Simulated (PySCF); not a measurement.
C2H4N, charge +1, singlet, at a GFN2-xTB geometry. Base run: CAMB3LYP/6-31G in PySCF.

Geometry (Å):
```xyz
7

C      0.0033     0.0013    -1.2376
C     -0.0004    -0.0002     0.1486
N     -0.0035    -0.0013     1.2969
H      0.0084     1.0301    -1.6135
H      0.8930    -0.5161    -1.6127
H     -0.8884    -0.5091    -1.6175
H     -0.0062    -0.0023     2.2991
```
Charge +1, spin multiplicity 1.
All else is at PySCF's defaults.
Base energy -132.94984 Eh.

The base run was repeated with changes; each row names its change, and settings that it needs were set with it.

```
change                                                           ΔE vs base (eV)       <S^2>  SCF cycles
---------------------------------------------------------------  ---------------  ----------  ----------
base                                                                        0.00       0.000           8
charge = 0; multiplicity = 2                                               -4.05       0.753          11
charge = 3; multiplicity = 1                                               49.61       0.000          20
charge = 2; multiplicity = 2                                          (withheld)  (withheld)          31
reference = unrestricted                                                    0.00       0.000           9
charge = 1; multiplicity = 3                                                7.09       2.006          14
charge = 1; multiplicity = 5                                          (withheld)  (withheld)          11
charge = 1; multiplicity = 5; reference = restricted open-shell            14.56       6.000          11
charge = 2; multiplicity = 4                                               27.12       3.778          15
```

### Question
Some entries are withheld; supply them.

### Answer

- charge = 2; multiplicity = 2, ΔE vs base (eV): 20.08
- charge = 2; multiplicity = 2, <S^2>: 0.775
- charge = 1; multiplicity = 5, ΔE vs base (eV): 14.38
- charge = 1; multiplicity = 5, <S^2>: 6.018

Open shells are given as the SCF converged; they aren't shown to be the lowest states, and a large step between rows can be another state.

All states are at the same geometry, so the differences are vertical. Another spin state of an ion may lie lower. Anions depend strongly on diffuse functions, and one that lies above the neutral species isn't bound at this level. A row whose <S^2> is well above S(S+1) is a mixture of spin states.
